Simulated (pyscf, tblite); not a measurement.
## Routes from SnH₄ + methyl (CH₃•)

Candidate steps break at most two bonds and form at most two. Each was searched with GFN2-xTB (tblite) first. Single points on ωB97X-D3(BJ)/def2-SVP structures (PySCF, gas phase). Correlated levels are frozen-core, on RHF or UHF. ΔMP2 is the change of the MP2 total energy from the triple- to the quadruple-zeta basis. Energies: CCSD(T)/def2-TZVPP + ΔMP2(QZVPP), kcal/mol, from the separated reactants, doublet surface; ΔG‡ with ideal gas, 1 atm, RRHO with modes under 100 cm⁻¹ raised to 100, one conformer, R ln 2 for chiral ones without a mode under 150 cm⁻¹.

```tsv
products	type	ΔE‡	ΔE	ΔG‡ 298 K	ΔG‡ 900 K	ν‡ (cm⁻¹)
SnH₃• + CH₄	hydrogen abstraction	3.5	-31.2	11.0	25.4	346i
H₃C–SnH₃ + H•	substitution at Sn	14.6	+6.7	23.2	39.8	594i
```

Candidates for which no direct saddle was found, with how the search ended (this doesn't prove that none exists):
- SnH₄ + H + CH₂: products over 85 kcal/mol up at GFN2-xTB; not searched further
- SnH₂ + CH₄ + H: saddle found joins the same species on both sides
- SnH₃ + H₂ + CH₂: saddle search did not converge
- H₃C–SnH₂• + H₂: search ended on a saddle between other species
- •H₂C–SnH₃ + H₂: search ended on a saddle between other species

Plain bond fissions and candidates not yet searched are not listed, and one of them may be faster. Each barrier is that of the saddle found; lower ones may exist. The CCSD(T) − MP2 part came from the unnamed code, without density fitting, on the same reference. The frozen core leaves the outer d or s,p core shells of the metals and heavy elements correlated in the MP2 and CC values, and def2-TZVPP describes them poorly, which can shift differences by a few kcal/mol. Elements past Kr carry the def2 core potentials, without spin-orbit coupling.
